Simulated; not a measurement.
## Nudged elastic band run: H6SSi2

Input:

```yaml
crystal:
  periodic: [false, false, false]
  atoms:
    - { symbol: Si, position_ang: [-1.288291, -0.751455, 0.088211] }
    - { symbol: Si, position_ang: [1.100439, -0.999186, 0.286973] }
    - { symbol: H, position_ang: [-0.396512, 1.595569, -1.650089] }
    - { symbol: S, position_ang: [-0.884973, 1.698715, -0.390007] }
    - { symbol: H, position_ang: [-1.3839, -0.296338, 1.548753] }
    - { symbol: H, position_ang: [1.363643, -2.344599, 0.891914] }
    - { symbol: H, position_ang: [1.767821, -0.994027, -1.0583] }
    - { symbol: H, position_ang: [1.831462, 0.015374, 1.11798] }
    - { symbol: H, position_ang: [-2.10979, 2.075948, -0.835535] }
magnetization:
  spin_polarized: true
basis:
  gaussian: { orbitals: def2-SVP }
hamiltonian:
  xc: b3lyp
  dispersion: d4
neb:
  order_check: false
  images: 5
  f_tol: 0.03
  max_iterations: 60
  final_atoms:
    - { symbol: Si, position_ang: [-0.85050639, 0.0644609, -0.10116323] }
    - { symbol: Si, position_ang: [1.28923923, -0.83823313, 0.26010021] }
    - { symbol: H, position_ang: [-1.46438259, -0.54403049, -1.31952096] }
    - { symbol: S, position_ang: [-0.57896094, 2.20067147, -0.34616685] }
    - { symbol: H, position_ang: [-1.74577346, -0.24059161, 1.05515962] }
    - { symbol: H, position_ang: [1.16924991, -2.31787418, 0.42375884] }
    - { symbol: H, position_ang: [2.17154267, -0.5466149, -0.90692948] }
    - { symbol: H, position_ang: [1.89624336, -0.25869482, 1.49342919] }
    - { symbol: H, position_ang: [-1.88675279, 2.48090777, -0.55876734] }
  initial_path:
    images:
      - { positions_ang: [[-1.288291, -0.751455, 0.088211], [1.100439, -0.999186, 0.286973], [-0.396512, 1.595569, -1.650089], [-0.884973, 1.698715, -0.390007], [-1.3839, -0.296338, 1.548753], [1.363643, -2.344599, 0.891914], [1.767821, -0.994027, -1.0583], [1.831462, 0.015374, 1.11798], [-2.10979, 2.075948, -0.835535]] }
      - { positions_ang: [[-1.13956345, -0.6209895, 0.06332487], [1.17712207, -1.00468531, 0.30879815], [-0.71257519, 1.22378035, -1.49998035], [-0.86879141, 1.85983444, -0.55599296], [-1.47230935, -0.21928392, 1.4343897], [1.34228948, -2.38608167, 0.78476996], [1.87791634, -0.91322142, -0.99418209], [1.90932574, -0.13177995, 1.23750525], [-2.11351522, 2.19242799, -0.77873254]] }
      - { positions_ang: [[-0.99083591, -0.49052401, 0.03843875], [1.25380514, -1.01018463, 0.33062329], [-1.02863838, 0.8519917, -1.34987169], [-0.85260982, 2.02095387, -0.72197891], [-1.56071871, -0.14222984, 1.32002641], [1.32093595, -2.42756435, 0.67762591], [1.98801168, -0.83241583, -0.93006419], [1.98718948, -0.2789339, 1.35703051], [-2.11724043, 2.30890797, -0.72193007]] }
      - { positions_ang: [[-0.84210836, -0.36005851, 0.01355262], [1.33048821, -1.01568394, 0.35244844], [-1.34470157, 0.48020305, -1.19976304], [-0.83642823, 2.18207331, -0.88796487], [-1.64912806, -0.06517575, 1.20566311], [1.29958243, -2.46904702, 0.57048187], [2.09810702, -0.75161025, -0.86594628], [2.06505322, -0.42608785, 1.47655576], [-2.12096565, 2.42538796, -0.66512761]] }
      - { positions_ang: [[-0.8449077, -0.21855204, -0.02468599], [1.31673855, -0.95653367, 0.3216657], [-1.38459525, 0.13879187, -1.23968235], [-0.7506058, 2.18827269, -0.70736553], [-1.68134319, -0.12364771, 1.15549528], [1.25613825, -2.41865607, 0.52157419], [2.12258557, -0.68327847, -0.87960735], [2.00878327, -0.37029017, 1.48218024], [-2.0428947, 2.44389457, -0.62967419]] }
      - { positions_ang: [[-0.84770704, -0.07704557, -0.06292461], [1.30298889, -0.8973834, 0.29088295], [-1.42448892, -0.20261931, -1.27960165], [-0.66478337, 2.19447208, -0.52676619], [-1.71355833, -0.18211966, 1.10532745], [1.21269408, -2.36826513, 0.47266651], [2.14706412, -0.61494668, -0.89326841], [1.95251331, -0.3144925, 1.48780472], [-1.96482374, 2.46240117, -0.59422076]] }
      - { positions_ang: [[-0.85050639, 0.0644609, -0.10116323], [1.28923923, -0.83823313, 0.26010021], [-1.46438259, -0.54403049, -1.31952096], [-0.57896094, 2.20067147, -0.34616685], [-1.74577346, -0.24059161, 1.05515962], [1.16924991, -2.31787418, 0.42375884], [2.17154267, -0.5466149, -0.90692948], [1.89624336, -0.25869482, 1.49342919], [-1.88675279, 2.48090777, -0.55876734]] }
```

Launched with:

```bash
$ dft run input.yaml --threads 2 --pin off --max-ram 3072MiB --backend cpu --events-out ev --progress --plain --runs-dir out
```

Output, in part (warnings, iteration lines, the closing report on the highest movable image, with atoms numbered from 0):

```
NEB end point (image 0): max|allowed force component| = 1.684e-2 eV/Å (the criterion of neb.relax_end_points is 1.000e-2)
NEB end point (image 6): max|allowed force component| = 1.724e-2 eV/Å (the criterion of neb.relax_end_points is 1.000e-2)
NEB iter   1: max|band force component| = 7.751e0 eV/Å  barrier→ = 1.1323 eV  barrier← = 3.1439 eV  Δτ_max = 0.2000 Å  (204 SCF iters)
NEB iter   2: max|band force component| = 3.315e0 eV/Å  barrier→ = 0.5520 eV  barrier← = 2.5636 eV  Δτ_max = 0.1978 Å  (142 SCF iters)
NEB iter   3: max|band force component| = 9.718e-1 eV/Å  barrier→ = 0.6942 eV  barrier← = 2.7057 eV  Δτ_max = 0.1479 Å  (141 SCF iters)
NEB iter   4: max|band force component| = 4.061e-1 eV/Å  barrier→ = 0.5734 eV  barrier← = 2.5850 eV  CI = image 3  Δτ_max = 0.1087 Å  (129 SCF iters)
NEB iter   5: max|band force component| = 2.698e-1 eV/Å  barrier→ = 0.5223 eV  barrier← = 2.5339 eV  CI = image 3  Δτ_max = 0.1268 Å  (134 SCF iters)
NEB iter   6: max|band force component| = 2.388e-1 eV/Å  barrier→ = 0.4992 eV  barrier← = 2.5108 eV  CI = image 3  Δτ_max = 0.1605 Å  (135 SCF iters)
NEB iter   7: max|band force component| = 2.059e-1 eV/Å  barrier→ = 0.4851 eV  barrier← = 2.4967 eV  CI = image 3  Δτ_max = 0.1542 Å  (137 SCF iters)
NEB iter   8: max|band force component| = 1.452e-1 eV/Å  barrier→ = 0.4748 eV  barrier← = 2.4864 eV  CI = image 3  Δτ_max = 0.0565 Å  (136 SCF iters)
NEB iter   9: max|band force component| = 1.258e-1 eV/Å  barrier→ = 0.4707 eV  barrier← = 2.4823 eV  CI = image 3  Δτ_max = 0.0355 Å  (126 SCF iters)
NEB iter  10: max|band force component| = 4.067e-2 eV/Å  barrier→ = 0.4701 eV  barrier← = 2.4816 eV  CI = image 3  Δτ_max = 0.0144 Å  (122 SCF iters)
NEB iter  11: max|band force component| = 2.263e-2 eV/Å  barrier→ = 0.4697 eV  barrier← = 2.4813 eV  CI = image 3  Δτ_max = 0.0000 Å  (266 SCF iters)
Total energy: -26679.94568632 eV, -980.4699196557 hartree
Atom 0 at    -1.084830    -0.564350    -0.128513 Å, force     0.013928    -0.001299     0.008638 eV/Å
Atom 1 at     1.215864    -0.949440     0.304399 Å, force    -0.013672    -0.003377    -0.003607 eV/Å
Atom 2 at    -1.380948     0.567920    -1.350918 Å, force     0.002240     0.003997     0.007014 eV/Å
Atom 3 at    -0.568635     1.881832    -0.880482 Å, force    -0.010074     0.003866     0.010586 eV/Å
Atom 4 at    -1.648703    -0.134448     1.206267 Å, force     0.006596    -0.003243    -0.014203 eV/Å
Atom 5 at     1.415577    -2.373002     0.718663 Å, force     0.002463     0.007193     0.001980 eV/Å
Atom 6 at     1.986866    -0.721087    -0.955170 Å, force    -0.008989    -0.001318     0.006243 eV/Å
Atom 7 at     1.756894    -0.055997     1.372112 Å, force    -0.001558    -0.001096    -0.006921 eV/Å
Atom 8 at    -1.692186     2.348573    -0.286457 Å, force     0.009066    -0.004724    -0.009731 eV/Å
Dipole moment:    -0.199421     0.111459     0.066859 e Å
```

It converged. Neighbouring images differ by up to 1.3 eV, so the band resolves the path poorly. A vibrational analysis at the climbing image gives one clearly imaginary mode, 739i cm⁻¹: a first-order saddle point. The orbitals stay closed-shell, which can raise the energy where a bond breaks towards radicals; this wasn't checked here.

Final band (atoms are numbered from 1 in the order of the input):

```
image  path coordinate (Å)  energy (kJ/mol)  H3–S4 (Å)  Si1–H3 (Å)
    0                 0.00              0.0       1.36        3.05
    1                 0.84              1.7       1.35        3.06
    2                 1.68             17.7       1.35        2.62
    3                 2.52             45.3       1.61        1.69
    4                 3.14            -57.3       2.22        1.48
    5                 3.75           -179.1       2.83        1.48
    6                 4.37           -194.1       3.04        1.49
```

Run time: 2 min on 2 threads of Arm Neoverse V2, with other jobs on the host, peak memory 0.24 GiB.
